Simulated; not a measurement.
C4H8O, SMILES `CC(C)C=O`. The species carries charge 0 and has multiplicity 1. The structure was optimised at the PBE0-D4/def2-TZVP level. It is one conformer, not always the lowest.

```xyz
13

C    -0.157   -1.006   -0.956
C    -0.221   -0.190    0.331
C    -0.593    1.263    0.051
C     1.123   -0.230    1.006
O     1.342   -0.674    2.098
H     0.073   -2.054   -0.755
H     0.609   -0.613   -1.631
H    -1.114   -0.961   -1.480
H    -0.941   -0.635    1.023
H    -1.552    1.314   -0.469
H     0.155    1.743   -0.586
H    -0.675    1.842    0.974
H     1.951    0.201    0.394
```

(1) What is the dipole moment at ωB97M-V/def2-TZVPP? (Best estimate.)

(2) And with PBE, r2SCAN, B3LYP? (An estimate is asked.)

(3) Give the Mulliken charges with ωB97M-V, B3LYP, PBE in def2-TZVPP. (Estimate.)

## Answers

(1) Computed: 2.89 D, with components (-1.17, 0.88, -2.49) D in this frame, pointing from negative to positive charge.

(2) The program gave: PBE 2.77 D, r2SCAN 2.89 D, B3LYP 2.91 D.

(3) Computed: 
```
atom  ωB97M-V  B3LYP    PBE
  C1    -0.32  -0.27  -0.27
  C2     0.00   0.11   0.14
  C3    -0.32  -0.27  -0.27
  C4     0.09   0.08   0.05
  O5    -0.26  -0.25  -0.21
  H6     0.12   0.10   0.10
  H7     0.11   0.08   0.08
  H8     0.11   0.08   0.08
  H9     0.06   0.04   0.03
 H10     0.11   0.08   0.08
 H11     0.11   0.08   0.08
 H12     0.12   0.10   0.10
 H13     0.07   0.04   0.02
```

B3LYP here is the variant with VWN-RPA as its local correlation; programs differ in this.

Wall-clock times of runs on this molecule (13 atoms): PBE0-D4/def2-TZVPP single point, 1.9 s; wB97M-V/def2-TZVPP single point, 6.5 s; PBE0-D4/def2-TZVP relaxation, 15 s. They ran on 4 threads of Intel Xeon 6975P-C. The hosts were shared, so the times are rough. The program was a development build.
